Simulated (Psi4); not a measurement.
# U-wB97M-V/def2-TZVP (sweep point 8) run of AlO (SMILES [O]=[Al])

Aim: the vertical ionisation energy of AlO at U-wB97M-V/def2-TZVP (sweep point 8), from 2 runs. 

Program for the calculation: Psi4 1.11.

4 further runs of the same task are left out: 4 set aside as unsound or not needed.

## (1) Starting point

AlO has 2 atoms, charge 0, and is taken as a doublet. As SMILES, `[O]=[Al]`. The coordinates come from a PBE0-D4/def2-TZVP relaxation.

Bond lengths: O1–Al2 1.620 Å.

## (2) The energy at U-wB97M-V/def2-TZVP (sweep point 8)

input.inp

```
memory 1600 MB

molecule {
  0 2
  O      0.000000     0.000000    -0.024920
  Al     0.000000     0.000000     1.594970
  symmetry c1
}

set reference uks
set puream true
set scf_type pk
set dft_radial_points 250
set dft_spherical_points 1202
set maxiter 100

E, wfn = energy('wb97m-v/def2-TZVP', return_wfn=True)
print_variables()
```

The run is started by

```console
$ psi4 input.inp input.out -n 1
```

input.out:

```text
[...]
  Running in c1 symmetry.
[...]
  Nuclear repulsion =   33.974177203192809
[...]
  Multiplicity = 2
[...]
  Nalpha       = 11
  Nbeta        = 10
[...]
    Number of basis functions: 68
[...]
   @UKS iter   1:  -317.22229767459083   -4.57224e-01   1.37197e-02 DIIS/ADIIS
[...]
   @UKS iter  12:  -317.61510402482202   -1.21444e-08   4.19838e-07 DIIS
[...]
   @S^2 Observed:                7.595432696E-01
[...]
    Orbital Energies [Eh]
    ---------------------
    Alpha Occupied:
       1A    -56.326083     2A    -19.295544     3A     -4.310250
       4A     -2.823472     5A     -2.823472     6A     -2.823031
       7A     -1.013220     8A     -0.478872     9A     -0.391697
      10A     -0.391697    11A     -0.352566
    Alpha Virtual:
      12A      0.014500    13A      0.014500    14A      0.081392
      15A      0.180790    16A      0.221247    17A      0.221247
      18A      0.244370    19A      0.249390    20A      0.249390
      21A      0.302085    22A      0.302085    23A      0.468050
      24A      0.590007    25A      0.666902    26A      0.666902
[...]
  @UKS Final Energy:  -317.61510402482202
   => Energetics <=
    Nuclear Repulsion Energy =             33.9741772031928093
    One-Electron Energy =                -508.8002204387567531
    Two-Electron Energy =                 177.5920562230759572
    DFT Exchange-Correlation Energy =     -20.4703830286719963
    Empirical Dispersion Energy =           0.0000000000000000
    VV10 Nonlocal Energy =                  0.0892660163379333
    Total Energy =                       -317.6151040248220738
[...]
 Multipole Moments:
 ------------------------------------------------------------------------------------
     Multipole            Electronic (a.u.)      Nuclear  (a.u.)        Total (a.u.)
 ------------------------------------------------------------------------------------
 L = 1.  Multiply by 2.5417464519 to convert [e a0] to [Debye]
 Dipole X            :          0.0000000            0.0000000            0.0000000
 Dipole Y            :         -0.0000000            0.0000000           -0.0000000
 Dipole Z            :          2.2716290           -0.5640171            1.7076119
 Magnitude           :                                                    1.7076119
[...]
```

It took 62 s on 1 thread of Intel Xeon at 2.70GHz, shared host; peak memory 1.1 GiB.

## (3) The singlet cation at the same level

calc.dat

```
memory 1600 mb

molecule {
  1 1
  O      0.000000     0.000000    -0.024920
  Al     0.000000     0.000000     1.594970
  symmetry c1
}

set {
  basis def2-TZVP
  reference rks
  puream true
  scf_type pk
  dft_radial_points 250
  dft_spherical_points 1202
}

e = energy("wb97m-v")
```

The run is started by

```console
$ psi4 -i calc.dat -o calc.out -n 1
```

calc.out:

```text
[...]
  Running in c1 symmetry.
[...]
  Nuclear repulsion =   33.974177203192809
[...]
  Multiplicity = 1
[...]
  Nalpha       = 10
  Nbeta        = 10
[...]
    Number of basis functions: 68
[...]
   @RKS iter   1:  -316.80698001170009   -4.19061e-02   1.34715e-02 DIIS/ADIIS
[...]
   @RKS iter  10:  -317.23983484819058   -7.67635e-08   3.30070e-07 DIIS
[...]
    Orbital Energies [Eh]
    ---------------------
    Doubly Occupied:
       1A    -56.694124     2A    -19.593508     3A     -4.669139
       4A     -3.181470     5A     -3.181470     6A     -3.180327
       7A     -1.282244     8A     -0.711550     9A     -0.660134
      10A     -0.660134
[...]
  @RKS Final Energy:  -317.23983484819058
   => Energetics <=
    Nuclear Repulsion Energy =             33.9741772031928093
    One-Electron Energy =                -502.0315584622169354
    Two-Electron Energy =                 171.0718511364091512
    DFT Exchange-Correlation Energy =     -20.3405799986309717
    Empirical Dispersion Energy =           0.0000000000000000
    VV10 Nonlocal Energy =                  0.0862752730553354
    Total Energy =                       -317.2398348481905828
[...]
 Multipole Moments:
 ------------------------------------------------------------------------------------
     Multipole            Electronic (a.u.)      Nuclear  (a.u.)        Total (a.u.)
 ------------------------------------------------------------------------------------
 L = 1.  Multiply by 2.5417464519 to convert [e a0] to [Debye]
 Dipole X            :          0.0000000            0.0000000            0.0000000
 Dipole Y            :         -0.0000000            0.0000000           -0.0000000
 Dipole Z            :          3.4586107           -0.5640171            2.8945936
 Magnitude           :                                                    2.8945936
[...]
```

Wall time 41 s (1 thread of Intel Xeon at 2.70GHz, shared host); peak memory 1.1 GiB.

## (4) Summary of results

Level: U-wB97M-V/def2-TZVP (sweep point 8).

| quantity | value |
| --- | --- |
| doublet AlO: total energy | -317.61510 Eh |
| doublet AlO: dipole moment | 4.34 D |
| doublet AlO: HOMO energy (highest over α and β) | -9.59 eV |
| doublet AlO: LUMO energy (lowest over α and β) | -2.56 eV |
| doublet AlO: ⟨S²⟩ | 0.760 |
| singlet cation: total energy | -317.23983 Eh |
| singlet cation: HOMO energy | -17.96 eV |
| singlet cation: LUMO energy | -10.76 eV |
| singlet cation: HOMO–LUMO gap | 7.20 eV |
| vertical ionisation energy (to the singlet cation) | 10.212 eV |

What this shows: Removing an electron at fixed nuclei costs 10.21 eV (985 kJ/mol). Only the singlet of the ionised species was computed; a triplet could lie lower.
